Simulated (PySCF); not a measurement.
## Electric properties by functional and basis

Compound: 1,1-dichloropropane, C3H6Cl2.
InChI=1S/C3H6Cl2/c1-2-3(4)5/h3H,2H2,1H3

PySCF, dipoles from the SCF density, polarisabilities from static response with core orbitals frozen. The structure is a single PBE0-D3(BJ)/def2-SVP conformer in the gas phase; no vibrational or solvent corrections.

Problem. Compare the levels for these properties.

Solution. 

```
              level  μ (D)  α (au)  anisotropy (au)
      LDA/def2-SVPD  2.117   69.36            13.06
      PBE/def2-SVPD  2.094   68.62            13.17
    B3LYP/def2-SVPD  2.116   66.72            12.65
     PBE0/def2-SVPD  2.153   65.97            12.36
BHandHLYP/def2-SVPD  2.179   64.38            12.07
CAM-B3LYP/def2-SVPD  2.139   65.62            12.16
  wB97X-D/def2-SVPD  2.187   65.28            11.97
  LC-wPBE/def2-SVPD  2.175   63.81            11.55
       HF/def2-SVPD  2.282   62.26            11.73
        PBE0/6-31G*  2.248   50.89            13.87
      PBE0/def2-SVP  1.980   50.52            11.00
       PBE0/6-31+G*  2.263   58.34            13.23
   PBE0/aug-cc-pVDZ  2.137   66.33            12.57
     PBE0/def2-TZVP  2.076   60.61            12.68
    PBE0/def2-TZVPD  2.096   67.19            12.53
```

The anisotropy is √(½[(α1 − α2)² + (α2 − α3)² + (α3 − α1)²]). The dipole runs from 1.98 D (PBE0/def2-SVP) to 2.28 D (HF/def2-SVPD). No reference polarisability is at hand; against PBE0 in the largest diffuse basis at hand (def2-TZVPD) the other PBE0 rows deviate by 6-31G* -24%, def2-SVP -25%, 6-31+G* -13%, def2-SVPD -2%, aug-cc-pVDZ -1%, def2-TZVP -10%. In one basis (def2-SVPD) the functionals order the polarisability from HF (lowest) to LDA (highest), a spread of 11%. With PBE0 the polarisability is 54.01 au without diffuse functions (mean of 6-31G*, def2-SVP and def2-TZVP) and 64.46 au with them (mean of 6-31+G*, def2-SVPD, aug-cc-pVDZ and def2-TZVPD).

Timing: 15 timed runs behind this (inputs of 11 atoms) needed 7.1 s to 2 min of wall time each (median 66 s), on one thread of Arm Neoverse V1 or Arm Neoverse V2. Of these: TDDFT PBE0/6-31G*, 7.1 s; TDDFT PBE0/aug-cc-pVDZ, 19 s; TDDFT PBE0/def2-TZVPD, 37 s; TDDFT BHandHLYP/def2-SVPD, 67 s; TDDFT CAM-B3LYP/def2-SVPD, 1.7 min; TDDFT LC-wPBE/def2-SVPD, 2 min. Each time covers all that its run computed. The hosts were shared, so the times are rough.
